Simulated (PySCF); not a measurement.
Molfile (atoms numbered from 1):
```
C4H10S
     RDKit          3D

 15 14  0  0  0  0  0  0  0  0999 V2000
   -2.0041    0.8172    0.4207 C   0  0  0  0  0  0  0  0  0  0  0  0
   -0.9318    0.0336   -0.3160 C   0  0  0  0  0  0  0  0  0  0  0  0
    0.3716   -0.0530    0.4635 C   0  0  0  0  0  0  0  0  0  0  0  0
    1.4387   -0.8367   -0.2748 C   0  0  0  0  0  0  0  0  0  0  0  0
    2.9942   -1.0259    0.6329 S   0  0  0  0  0  0  0  0  0  0  0  0
   -2.2413    0.3515    1.3811 H   0  0  0  0  0  0  0  0  0  0  0  0
   -2.9279    0.8749   -0.1587 H   0  0  0  0  0  0  0  0  0  0  0  0
   -1.6738    1.8396    0.6237 H   0  0  0  0  0  0  0  0  0  0  0  0
   -0.7416    0.4961   -1.2913 H   0  0  0  0  0  0  0  0  0  0  0  0
   -1.2942   -0.9793   -0.5262 H   0  0  0  0  0  0  0  0  0  0  0  0
    0.7423    0.9578    0.6693 H   0  0  0  0  0  0  0  0  0  0  0  0
    0.1956   -0.5172    1.4392 H   0  0  0  0  0  0  0  0  0  0  0  0
    1.6443   -0.3967   -1.2533 H   0  0  0  0  0  0  0  0  0  0  0  0
    1.1046   -1.8627   -0.4538 H   0  0  0  0  0  0  0  0  0  0  0  0
    3.3064    0.2789    0.6859 H   0  0  0  0  0  0  0  0  0  0  0  0
  1  2  1  0
  2  3  1  0
  3  4  1  0
  4  5  1  0
  1  6  1  0
  1  7  1  0
  1  8  1  0
  2  9  1  0
  2 10  1  0
  3 11  1  0
  3 12  1  0
  4 13  1  0
  4 14  1  0
  5 15  1  0
M  END
```

Geometry: PBE0-D3(BJ)/def2-TZVP; GIAO shifts from PySCF 2.14, gas phase, non-relativistic, averaged over equivalent atoms.

At wB97X-D/pcSseg-2 (327 basis functions, 57 s wall time on 1 thread of an Arm Neoverse V1, shared host):
```
   atoms  δ (ppm)
      C3     45.1
      C4     31.3
      C2     28.1
      C1     16.9
      S5    -57.1
 H13/H14     2.22
     H15     1.59
 H11/H12     1.45
  H9/H10     1.24
H6/H7/H8     0.97
```

Chemical shifts δ = σref − σ; ¹³C (186.29 ppm), ¹H (31.63 ppm) against TMS; CS2 for ³³S (510.68 ppm), all at this level.

**Question.** Estimate the result of repeating the calculation with B97-2/pcSseg-2.

**Answer.** 
```csv
atoms,δ at B97-2/pcSseg-2,change
C3,45.5,+0.4
C4,32.6,+1.3
C2,28.8,+0.7
C1,17.4,+0.5
S5,-53.4,+3.7
H13/H14,2.32,+0.10
H15,1.54,-0.05
H11/H12,1.49,+0.04
H9/H10,1.28,+0.04
H6/H7/H8,0.99,+0.02
```

Chemical shifts δ = σref − σ; ¹³C (σ = 185.38 ppm), ¹H (σ = 31.64 ppm) vs TMS; ³³S (σ = 517.10 ppm) vs CS2, all at this level.

The largest change is at S5 (thiol sulfur). Cost: 327 basis functions, 41 s wall time on 1 thread of an Arm Neoverse V1, shared host. The order of the carbon signals is the same at both levels.
